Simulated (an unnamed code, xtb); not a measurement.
Two isomers of C4H4

Structure a: `C=C=C=C`, a singlet. Structure b: `C#CC=C`, a singlet. Both are isolated molecules in the gas phase, relaxed with B3LYP-D3(BJ)/def2-SVP.

Energies in hartree; the thermal terms are from B3LYP-D3(BJ)/def2-SVP harmonic frequencies (ideal gas, rigid rotor, one conformer each, 298.15 K, 1 atm) and include the zero-point energy:

|  | a | b |
| --- | --- | --- |
| E, CCSD(T)/def2-TZVP | −154.423516 | −154.436562 |
| zero-point energy | 0.059789 | 0.060978 |
| H(298 K) − E | 0.065448 | 0.066380 |
| G(298 K) − E | 0.035167 | 0.034936 |

Work out ΔE, ΔE₀, ΔH and ΔG for a → b in kcal/mol (1 Eh = 627.51 kcal/mol) and the equilibrium ratio [b]/[a].

1. ΔE = −154.436562 − (−154.423516) = −0.013046 Eh = −8.19 kcal/mol.
2. ΔE₀ = ΔE + ΔZPE = −0.013046 + (+0.001189) Eh = −7.44 kcal/mol.
3. ΔH = ΔE + (+0.000932) Eh = −7.60 kcal/mol.
4. ΔG = ΔE + (−0.000231) Eh = −8.33 kcal/mol, so ΔS = (ΔH − ΔG)/T = +10.2 J/(mol K).
5. kT = 0.9442 mEh, so K = [b]/[a] = exp(−ΔG/kT) = exp(+14.06) ≈ 1.3 × 10^6.

Structure b is favoured at this temperature. An error of 1 kcal/mol in ΔG would change K by a factor of 5.4. Mirror images and further conformers aren't counted.

As drawn, b has 1 C≡C, 1 C–C in place of 2 C=C.

Other levels gave ΔE = −5.6 (GFN2-xTB); −17.7 (HF/STO-3G, GFN2-xTB geometries); −1.2 (r2SCAN-D4/def2-SVP, GFN2-xTB geometries); −3.0 (B3LYP-D3(BJ)/def2-SVP); −10.8 (HF/def2-TZVP); −11.5 (MP2/def2-TZVP) kcal/mol. The correlated steps freeze 4 core orbitals. Programs: unnamed code, xtb 6.7.1.

Wall time of the runs with 8 atoms in the input: unnamed code (10 runs), 0.44 s to 3.4 min each. They ran on one thread of AMD EPYC (Zen 3). The hosts were shared with other jobs. The unnamed code was a development build.
